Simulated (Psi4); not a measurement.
# C2H3P (1-phosphapropyne): r2SCAN/def2-SVPD

What is the vertical ionisation energy of C2H3P (1-phosphapropyne) at r2SCAN/def2-SVPD? 

The results are computed with Psi4 1.11.

4 further runs of the same task are left out: 3 that didn't finish, 1 set aside as unsound or not needed.

## (1) Starting point

C2H3P has 6 atoms, charge 0, and is taken as a singlet. SMILES: `CC#P`. The coordinates come from a GFN2-xTB relaxation.

Bond lengths: C1–C2 1.441 Å, C2–P3 1.552 Å, C1–H4 1.092 Å, C1–H5 1.092 Å, C1–H6 1.092 Å. Angles: C1–C2–P3 179.7°, C2–C1–H4 110.3°, C2–C1–H5 110.4°, C2–C1–H6 110.4°, H4–C1–H5 108.6°, H4–C1–H6 108.6°, H5–C1–H6 108.6°.

## (2) The energy at r2SCAN/def2-SVPD

input.dat

```
memory 1600 mb

molecule geom {
  0 1
  C     -0.58027820     0.71511016    -0.47804402
  C      0.94737640    -1.15564311     0.77873724
  P      2.58272649    -3.18040907     2.12890876
  H     -2.10866979    -0.19420715    -1.52491450
  H      0.56534936     1.80480183    -1.80315777
  H     -1.40648536     2.01032845     0.89845139
  units au
  symmetry c1
  no_reorient
  no_com
}

set basis def2-SVPD
set reference rks
set puream true
set e_convergence 1e-09
set d_convergence 1e-08
set scf_type pk
set dft_radial_points 99
set dft_spherical_points 590

energy('r2scan')
print_variables()
```

On the command line:

```
$ psi4 input.dat output.dat -n 1
```

output.dat:

```text
[...]
  Running in c1 symmetry.
[...]
  Nuclear repulsion =   80.771875290038352
[...]
  Multiplicity = 1
[...]
  Nalpha       = 15
  Nbeta        = 15
[...]
    Number of basis functions: 88
[...]
   @RKS iter   1:  -418.60447407117175    4.90465e-02   1.03381e-02 ADIIS/DIIS
[...]
   @RKS iter  11:  -419.08399169812122   -1.82467e-10   5.00538e-09 DIIS
[...]
    Orbital Energies [Eh]
    ---------------------
    Doubly Occupied:
       1A    -76.733884     2A    -10.082209     3A    -10.078222
       4A     -6.462352     5A     -4.609799     6A     -4.609796
       7A     -4.607828     8A     -0.745885     9A     -0.630616
      10A     -0.457550    11A     -0.414335    12A     -0.414177
      13A     -0.318540    14A     -0.242262    15A     -0.242224
[...]
  @RKS Final Energy:  -419.08399169812122
   => Energetics <=
    Nuclear Repulsion Energy =             80.7718752900383521
    One-Electron Energy =                -735.9415932919508805
    Two-Electron Energy =                 271.1189291278508904
    DFT Exchange-Correlation Energy =     -35.0332028240595506
    Empirical Dispersion Energy =           0.0000000000000000
    VV10 Nonlocal Energy =                  0.0000000000000000
    Total Energy =                       -419.0839916981212241
[...]
 Multipole Moments:
 ------------------------------------------------------------------------------------
     Multipole            Electronic (a.u.)      Nuclear  (a.u.)        Total (a.u.)
 ------------------------------------------------------------------------------------
 L = 1.  Multiply by 2.5417464519 to convert [e a0] to [Debye]
 Dipole X            :        -38.3977800           37.9936808           -0.4040993
 Dipole Y            :         47.2218511          -46.7284106            0.4934405
 Dipole Z            :        -31.6404298           31.3081698           -0.3322599
 Magnitude           :                                                    0.7191498
[...]
```

Wall time 19 s (1 thread of AMD EPYC 9R45 (Zen 5), shared host); peak memory 1 GiB.

## (3) The doublet cation at the same level

job.in

```
memory 1.6 GB

molecule geom {
  1 2
  C     -0.307070     0.378420    -0.252970
  C      0.501330    -0.611540     0.412090
  P      1.366720    -1.683000     1.126570
  H     -1.115860    -0.102770    -0.806950
  H      0.299170     0.955060    -0.954190
  H     -0.744280     1.063820     0.475440
  units angstrom
  symmetry c1
  no_reorient
  no_com
}

set {
  basis def2-SVPD
  reference uks
  puream true
  e_convergence 1e-09
  d_convergence 1e-08
  scf_type pk
  dft_radial_points 99
  dft_spherical_points 590
  maxiter 200
}

result, w = energy("r2scan", return_wfn=True)
oeprop(w, "MAYER_INDICES", "DIPOLE", "QUADRUPOLE")
print_variables()
```

On the command line:

```
$ psi4 job.in job.out -n 1
```

job.out:

```text
[...]
  Running in c1 symmetry.
[...]
  Nuclear repulsion =   80.771875287102276
[...]
  Multiplicity = 2
[...]
  Nalpha       = 15
  Nbeta        = 14
[...]
    Number of basis functions: 88
[...]
   @UKS iter   1:  -418.44941861229597    2.04102e-01   7.74351e-03 DIIS/ADIIS
[...]
   @UKS iter  29:  -418.72455591585401   -2.82000e-10   7.73513e-09 DIIS
[...]
   @S^2 Observed:                7.554394729E-01
[...]
    Orbital Energies [Eh]
    ---------------------
    Alpha Occupied:
       1A    -77.047202     2A    -10.383579     3A    -10.302837
       4A     -6.772484     5A     -4.926892     6A     -4.917100
       7A     -4.916189     8A     -1.010959     9A     -0.915638
      10A     -0.704939    11A     -0.652720    12A     -0.637181
      13A     -0.590006    14A     -0.545243    15A     -0.511757
    Alpha Virtual:
      16A     -0.346225    17A     -0.317181    18A     -0.153779
      19A     -0.140603    20A     -0.076589    21A     -0.075169
      22A     -0.067511    23A     -0.042479    24A     -0.038367
      25A     -0.028266    26A      0.007671    27A      0.008856
[...]
  @UKS Final Energy:  -418.72455591585401
   => Energetics <=
    Nuclear Repulsion Energy =             80.7718752871022758
    One-Electron Energy =                -727.6978298713487447
    Two-Electron Energy =                 262.9473915916502165
    DFT Exchange-Correlation Energy =     -34.7459929232577380
    Empirical Dispersion Energy =           0.0000000000000000
    VV10 Nonlocal Energy =                  0.0000000000000000
    Total Energy =                       -418.7245559158540118
[...]
 Multipole Moments:
 ------------------------------------------------------------------------------------
     Multipole            Electronic (a.u.)      Nuclear  (a.u.)        Total (a.u.)
 ------------------------------------------------------------------------------------
 L = 1.  Multiply by 2.5417464519 to convert [e a0] to [Debye]
 Dipole X            :        -36.9741743           37.9936807            1.0195064
 Dipole Y            :         45.4308854          -46.7284106           -1.2975252
 Dipole Z            :        -30.4697044           31.3081699            0.8384654
 Magnitude           :                                                    1.8509428
 L = 2.  Multiply by 1.3450342976 to convert [e a0^2] to [Debye ang]
 Quadrupole XX       :       -125.9385993          114.2069201          -11.7316792
 Quadrupole XY       :        129.2988311         -133.6682876           -4.3694565
[...]
```

It took 84 s on 1 thread of AMD EPYC 9R45 (Zen 5), shared host; peak memory 1 GiB.

## (4) Results

Level: r2SCAN/def2-SVPD.

```
                                          quantity          value
                       singlet C2H3P: total energy  -419.08399 Eh
                      singlet C2H3P: dipole moment         1.83 D
                        singlet C2H3P: HOMO energy       -6.59 eV
                        singlet C2H3P: LUMO energy       -1.62 eV
                      singlet C2H3P: HOMO–LUMO gap        4.97 eV
                      doublet cation: total energy  -418.72456 Eh
doublet cation: HOMO energy (highest over α and β)      -13.70 eV
 doublet cation: LUMO energy (lowest over α and β)      -12.86 eV
                              doublet cation: ⟨S²⟩          0.755
vertical ionisation energy (to the doublet cation)       9.781 eV
```

The vertical ionisation energy comes to 9.78 eV (944 kJ/mol). −ε(HOMO) before ionisation, 6.59 eV, is 3.19 eV below this ionisation energy.
